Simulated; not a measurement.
Isomers of C5H10, relaxed with PBE0-D4/def2-TZVP; electronic energies, one conformer each and not always the lowest. Functionals use def2-TZVPP; CBS adds triple-zeta CCSD(T) − MP2 to the MP2 limit of def2-TZVPP and def2-QZVPP.

(1) Order them by energy at frozen-core CCSD(T)/CBS, lowest first. (Estimate.)
A. `C[C@H]1C[C@@H]1C`
B. `CC1(C)CC1`
C. `C/C=C/CC`
D. `CC=C(C)C`
E. `C=CCCC`

(2) How do r2SCAN-D4, PBE-D4, PBE0-D4, MP2/CBS(def2) place them (kJ/mol, against `CC=C(C)C`)? (Best estimate.)

Answers

(1) D (0.0 kJ/mol), C (8.2 kJ/mol), E (16.6 kJ/mol), B (30.1 kJ/mol), A (34.6 kJ/mol).

(2) Computed: 
| isomer | r2SCAN-D4 | PBE-D4 | PBE0-D4 | MP2/CBS(def2) |
| --- | --- | --- | --- | --- |
| `C/C=C/CC` | 10.8 | 11.4 | 10.6 | 10.1 |
| `C=CCCC` | 22.9 | 24.6 | 22.9 | 19.8 |
| `CC1(C)CC1` | 26.6 | 28.1 | 20.5 | 19.9 |
| `C[C@H]1C[C@@H]1C` | 30.0 | 30.5 | 23.1 | 25.7 |

Wall times of runs on species here: CCSD(T)/def2-TZVPP single point (5 runs), 6 s to 20 min each. They ran on 2 to 4 threads of various Arm Neoverse and Intel Xeon processors (where recorded), plus one NVIDIA H100 GPU for one of the runs. Some shared hosts and GPUs; development build.
